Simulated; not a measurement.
Write a Python script for the DFT code, driven from Python that makes a single point from an input written key by key of C6H2, SMILES C#CC#CC#C. Settings: PBE, def2-SVP basis, multiplicity 1.

Input file `c6h2.yaml`:
```yaml
crystal:
  periodic: [false, false, false]
  atoms:
    - { symbol: C, position_ang: [3.1427, 0.9097, 0.6724] }
    - { symbol: C, position_ang: [2.0136, 0.5829, 0.4308] }
    - { symbol: C, position_ang: [0.5646, 0.1634, 0.1208] }
    - { symbol: C, position_ang: [-0.5646, -0.1634, -0.1208] }
    - { symbol: C, position_ang: [-2.0136, -0.5829, -0.4308] }
    - { symbol: C, position_ang: [-3.1427, -0.9097, -0.6724] }
    - { symbol: H, position_ang: [4.1447, 1.1998, 0.8868] }
    - { symbol: H, position_ang: [-4.1447, -1.1998, -0.8868] }
basis:
  gaussian: { orbitals: def2-SVP }
hamiltonian:
  xc: pbe
output:
  forces: true
```

`deck_c6h2.py`
```python
import dft as az
import numpy as np
import pandas as pd

session = az.Session.from_deck('c6h2.yaml')
rep = session.plan(threads=1).execute().report

print(f'E = {rep["free_energy_ev"]:.6f} eV = {rep["free_energy_ev"] / 27.211386246:.7f} Ha')
print('converged:', rep['converged'], ' doubts:', rep['published_state_doubts'] or 'none')
symbols = ['C', 'C', 'C', 'C', 'C', 'C', 'H', 'H']
field = rep['mean_field']
print('<S^2> =', round(abs(field['state']['spin_squared']), 4), ' all-electron relativity setting:', field['relativity'])
print('passes:', field['passes'])
if 'symmetry' in field:
    print('occupied orbitals by irrep:', field['symmetry']['occupied'])

print('forces (eV/A)')
for symbol, f in zip(symbols, rep['forces_ev_ang']):
    print(f'  {symbol:2s} {f[0]:9.4f} {f[1]:9.4f} {f[2]:9.4f}')
charges = rep['charge_distribution']
table = pd.DataFrame({'atom': symbols, 'mulliken': charges['mulliken_charges_e'], 'lowdin': charges['lowdin_charges_e']})
print(table.round(3).to_string())
print('dipole (e A):', np.round(charges['dipole_moment_e_ang'], 4) + 0.0)
```

```console
$ python deck_c6h2.py
E = -6235.238672 eV = -229.1407948 Ha
converged: True  doubts: none
<S^2> = 0.0  all-electron relativity setting: none
passes: {'evaluations': 19, 'products': 11}
occupied orbitals by irrep: [{'Ag': 9, 'Au': 10}, {'Ag': 9, 'Au': 10}]
forces (eV/A)
  C     1.7830    0.5163    0.3815
  C    -7.3228   -2.1202   -1.5666
  C     7.6685    2.2202    1.6406
  C    -7.6685   -2.2202   -1.6406
  C     7.3228    2.1202    1.5666
  C    -1.7830   -0.5163   -0.3815
  H     0.6148    0.1779    0.1315
  H    -0.6148   -0.1779   -0.1315
  atom  mulliken  lowdin
0    C    -0.495   0.014
1    C     0.478  -0.030
2    C    -0.006  -0.014
3    C    -0.006  -0.014
4    C     0.478  -0.030
5    C    -0.495   0.014
6    H     0.023   0.030
7    H     0.023   0.030
dipole (e A): [0. 0. 0.]
```

Caveats:
- Total energies depend on the basis set; only differences at equal settings carry meaning.
- The geometry is a force-field or estimated start, not a minimum of this method, and the basis set is short of its limit.
- The Löwdin charges here are taken after orthogonalising the functions within each atom; they differ from plain Löwdin charges, and their signs can be unphysical.
- Finished in 2.4 s on 1 thread of Arm Neoverse V1, with other jobs on the host, peak memory 0.21 GiB.
